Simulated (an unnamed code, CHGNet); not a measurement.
## 1T (CdI2-type) TiTe2: properties by level of theory

```
level (code)           equilibrium lattice constant a (Å)  c axis length (Å)  formation enthalpy (eV/atom)
---------------------  ----------------------------------  -----------------  ----------------------------
CHGNet 0.3.0                                        3.713              7.503                        -0.974
rVV10 (unnamed code)                                      3.827              6.615                        -0.648
r²SCAN+rVV10 (unnamed code)                               3.785              6.591                        -0.837
```

Caveats: the energies of CHGNet 0.3.0 can hold anion corrections fitted to measured formation enthalpies (CHGNet 0.3.0). The unnamed code's density-functional and Hartree–Fock values are scalar-relativistic unless marked +SOC, with PAW data made under PBE.

The formation enthalpy of CHGNet 0.3.0 was taken at a slightly different cell (a = 3.755 Å, c = 7.450 Å) from the one in its row, so its lattice constants shouldn't be read to the last digits.

The computed numbers hold no vibrational or temperature effects.

The unnamed code is a program for electronic structure.
